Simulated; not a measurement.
**BNH+ (quintet): inputs that go wrong**

2 inputs are run for BNH+ (quintet) as typed; the log has to tell whether the result can be used and what must change.

The runs use an electronic-structure code, Gaussian basis; the settings change from run to run.

22 further runs of the same task are left out: 1 for a mislabelled method, 7 that didn't finish, 14 set aside as unsound or not needed.

### 1 The system

The geometry is a PBE0/def2-TZVP stationary point (not a proven minimum) of the parent state, kept for this charge and spin.

3 atoms, charge 1, spin multiplicity 5.

Atoms are counted from 1 here; the program's logs count them from 0.

Bond lengths: B1–N2 1.465 Å, N2–H3 1.030 Å. Angles: B1–N2–H3 111.7°.

### 2 Input 1

The input, in.yaml:

```yaml
crystal:
  periodic: [false, false, false]
  atoms:
    - {symbol: B, position_ang: [0.000000, 0.079752, 0.863775]}
    - {symbol: N, position_ang: [0.000000, -0.117617, -0.587927]}
    - {symbol: H, position_ang: [0.000000, 0.779045, -1.094669]}
basis:
  gaussian: {orbitals: 6-31G, fitting: {mean_field: def2-universal-jkfit}}
total_charge: 1
magnetization: {spin_polarized: false, initial_magnetization: 4}
correlation: {method: sc_nevpt2, electrons: valence, active_space: {window: {electrons: 6, orbitals: 6}, states: [{multiplicity: 5, weights: [1, 1]}], root: 5}}
```

Command:

```
$ dft run in.yaml --threads 1 --pin off --events-out ev --progress --plain --max-ram 2393MiB
```

The program printed:

```text
Error: the active space averages no state 5, counted from zero
```

It took 0.04 s on 1 thread of AMD EPYC 7B13, shared host.

What is wrong: The run was refused. The root asked for lies beyond the states averaged. Cure: average more states or name a lower root.

### 3 Input 2

The input, in.yaml:

```yaml
crystal:
  periodic: [false, false, false]
  atoms:
    - {symbol: B, position_ang: [0.000000, 0.079752, 0.863775]}
    - {symbol: N, position_ang: [0.000000, -0.117617, -0.587927]}
    - {symbol: H, position_ang: [0.000000, 0.779045, -1.094669]}
basis:
  gaussian: {orbitals: cc-pVDZ, fitting: {mean_field: def2-universal-jkfit}}
total_charge: 1
magnetization: {spin_polarized: true, initial_magnetization: 5}
hamiltonian: {xc: hf}
accuracy: high
scf: {lower_state_search: full}
output: {forces: true, orbitals: {seedname: orbitals}}
```

Same command.

The program printed:

```text
Error: a molecule whose nuclei and cores have a total charge of 13 cannot have a net charge of 1 together with 5 unpaired electrons
```

It took 0.03 s on 1 thread of AMD EPYC 7B13, shared host.

Diagnosis: The run was refused. The number of unpaired electrons doesn't fit the electron count. To mend it, make charge and initial_magnetization agree.

### 4 How the runs ended

| input | level | ended | cause | time |
| --- | --- | --- | --- | --- |
| 1 | NEVPT2(6,6)/6-31G | refused | the root asked for lies beyond the states averaged | 0.04 s |
| 2 | HF/cc-pVDZ | refused | the number of unpaired electrons doesn't fit the electron count | 0.03 s |

2 refused.
